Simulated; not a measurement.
Input file:

```yaml
crystal:
  periodic: [false, false, false]
  atoms:
    - {symbol: Ga, position_ang: [0.000000, 0.000733, 0.275726]}
    - {symbol: Be, position_ang: [0.000000, -0.198099, -2.009539]}
    - {symbol: H, position_ang: [0.000000, 1.720510, -1.105337]}
basis:
  gaussian: {orbitals: cc-pVDZ}
magnetization: {spin_polarized: false}
correlation: {method: ccsd, electrons: outside_noble_gas}
scf: {lower_state_search: light}
output: {forces: true}
```

```sh
$ dft run in.yaml --threads 1 --pin off --events-out ev --progress --plain --max-ram 2393MiB
```

The program prints:

```
496 factors; integrals over basis functions are off by at most 1.2e-3 eV
mean field evaluation 1: about -52743.5657 eV, gradient 8.2e0 eV
mean field evaluation 2: about -52743.5863 eV, gradient 8.2e0 eV
mean field evaluation 4: about -52744.1756 eV, gradient 9.5e-1 eV
mean field evaluation 8: about -52744.1930 eV, gradient 4.3e-2 eV
mean field evaluation 16: about -52744.1416 eV, gradient 9.2e-1 eV
mean field -52744.19308899 eV, -1938.3133447223 hartree, gradient 9.1e-6 eV, S^2 0.000000; 0 other end points of the search recorded, 0 dependent functions left out; unrestricted orbitals would lower it
15 core orbitals not correlated: weight in the atoms' cores, before any rotation towards them, 1.000 or more for the frozen orbitals, at most 0.000 for the correlated occupied ones
reference -52744.19308899 eV, -1938.3133447223 hartree; 3, 3 occupied and 28, 28 virtual orbitals, 496 factors
second order -2.56257606 eV of doubles, -0.00000000 eV of singles
cycle   1  -3.11649636 eV  change   -5.5e-1 eV  update   9.6e-2
cycle   2  -3.43331858 eV  change   -3.2e-1 eV  update   4.7e-2
cycle   3  -3.47430525 eV  change   -4.1e-2 eV  update   1.7e-2
cycle   4  -3.48013714 eV  change   -5.8e-3 eV  update   7.3e-3
cycle   5  -3.48143547 eV  change   -1.3e-3 eV  update   2.8e-3
cycle   6  -3.48027514 eV  change    1.2e-3 eV  update   1.0e-3
cycle   7  -3.48045893 eV  change   -1.8e-4 eV  update   3.9e-4
cycle   8  -3.48070137 eV  change   -2.4e-4 eV  update   1.4e-4
cycle   9  -3.48057100 eV  change    1.3e-4 eV  update   6.1e-5
cycle  10  -3.48061844 eV  change   -4.7e-5 eV  update   2.6e-5
cycle  11  -3.48061714 eV  change    1.3e-6 eV  update   1.1e-5
cycle  12  -3.48061932 eV  change   -2.2e-6 eV  update   5.0e-6
cycle  13  -3.48061587 eV  change    3.5e-6 eV  update   2.3e-6
the calculation of the forces begins
Total energy: -52747.67370486 eV, -1938.4412549964 hartree
Atom 0 at     0.000000     0.000733     0.275726 Å, force     0.000000     0.861434     0.255429 eV/Å
Atom 1 at     0.000000    -0.198099    -2.009539 Å, force     0.000000     0.683599    -0.526873 eV/Å
Atom 2 at     0.000000     1.720510    -1.105337 Å, force     0.000000    -1.545033     0.271444 eV/Å
Dipole moment:     0.000000    -0.133674     0.102498 e Å
```

Forces (eV/Å):
```
Ga   0.000  0.861  0.255
Be   0.000  0.684 -0.527
H    0.000 -1.545  0.271
```

The T1 diagnostic is 0.028.

Ran on 1 thread of Arm Neoverse V2, shared host: 1 s wall, 0.09 GiB peak host memory.
